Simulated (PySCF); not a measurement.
A species of formula C3H7NO2 has this rotational fingerprint, computed with PBE0-D3(BJ)/def2-SVP geometry optimisation, gas phase (PySCF):

```
Rotational constants : A = 5191, B = 2959, C = 2712 MHz
Dipole components    : |μa| = 3.56 D, |μb| = 0.34 D, |μc| = 0.85 D
Inertial defect      : -81.78 u·Å²
κ                    : -0.80
```

Question: Which candidate fits, each taken in the one conformer that was computed?
A. `[CH3:1][O:2][CH2:3][C:4]([NH2:5])=[O:6]` with C1–O2–C3–C4 180°, O2–C3–C4–N5 -1°, C3–C4–N5–H 180° and 0°
B. `[CH3:1][CH:2]([CH3:3])[N+:4](=[O:5])[O-:6]` with C1–C2–N4–O5 -126°
C. `[CH3:1][CH2:2][CH2:3][N+:4](=[O:5])[O-:6]` with C1–C2–C3–N4 64°, C2–C3–N4–O5 34°

Answer: B. It is CC(C)[N+](=O)[O-], an asymmetric top. The candidates at the same level (rigid rotor, commonest isotopes):

```tsv
SMILES	A (MHz)	B (MHz)	C (MHz)	μa (D)	μb (D)	μc (D)	Δ (u·Å²)	point group	rotor
CC(C)[N+](=O)[O-]	5191	2959	2712	3.56	0.34	0.85	-81.78	near Cs	asymmetric top
COCC(N)=O	9184	2081	1734	3.16	1.82	0.03	-6.43	–	near-prolate asymmetric top
CCC[N+](=O)[O-]	6651	2427	2276	2.87	1.85	0.99	-62.21	C1	near-prolate asymmetric top
```

`CCC[N+](=O)[O-]` has A 28 % too high; `COCC(N)=O` has A 77 % too high. No structure here is proved a minimum.

Cost: 3 timed runs behind this (PBE0-D3(BJ)/def2-SVP geometry optimisation; inputs of 13 atoms) needed 22 to 73 s of wall time each, on one thread of Arm Neoverse V1 or Intel Xeon Platinum 8375C (where recorded). Some hosts were shared with other jobs, which can slow a run.
